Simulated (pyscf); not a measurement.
H₃Si–AsH–GaH₂ (SMILES [SiH3][AsH][GaH2]) + H₂ (SMILES [H][H]) → H₃Si–AsH₂ (SMILES [SiH3][AsH2]) + GaH₃ (SMILES [GaH3]), a four-centre exchange (singlet surface; As–Ga, H–H broken, As–H, Ga–H formed). Structures and frequencies: ωB97X-D3(BJ)/def2-SVP in PySCF. Energies in kcal/mol from the separated reactants.

Small-basis levels: PySCF, no dispersion term, spherical d functions. AM1 to PM7: differences of heats of formation from MOPAC, which are fitted to 298 K values and so differ in kind from electronic energies by zero-point and thermal terms. Cost: rough CPU time at the saddle relative to B3LYP/6-31G*+LANL2DZ, from one job on a shared machine.

```csv
level,barrier,reaction energy,cost
HF/STO-3G,___,+5.4,0.1
MP2/6-31G*+LANL2DZ,41.4,+8.5,0.1
BP86/6-31G*+LANL2DZ,28.0,+10.0,1
B3LYP/STO-3G,27.1,+7.7,2
PBE/def2-SVP,___,+11.9,3
PM3,8.3,+41.1,–
PM7,75.6,+27.9,–
ωB97M-D3(BJ)/def2-TZVP,___,+11.2,–
```

Problem. What belongs in the gaps?

Solution. 
- HF/STO-3G, barrier: 47.7
- PBE/def2-SVP, barrier: 21.5
- ωB97M-D3(BJ)/def2-TZVP, barrier: 29.1

Against the last row the barrier runs from -20.8 (PM3) to +46.5 kcal/mol (PM7). At PM3 this geometry lies under one side, so the entry may be no barrier of that level: it is a single point on another level's saddle. ωB97M-D3(BJ)/def2-TZVP has limits of its own. On the product side the descent ends in a complex, 6.5 kcal/mol under the separated species and 18.7 kcal/mol under the saddle at ωB97X-D3(BJ)/def2-TZVP. At the saddle there is also a short Ga–H contact that neither side keeps. In the H₃Si–AsH–GaH₂ minimum Ga leans towards the SiH₃ group, with a short Ga–Si contact that is no ordinary bond. One saddle was located; it need not be the lowest between these sides. In the def2 sets elements up to Kr have no core potential.
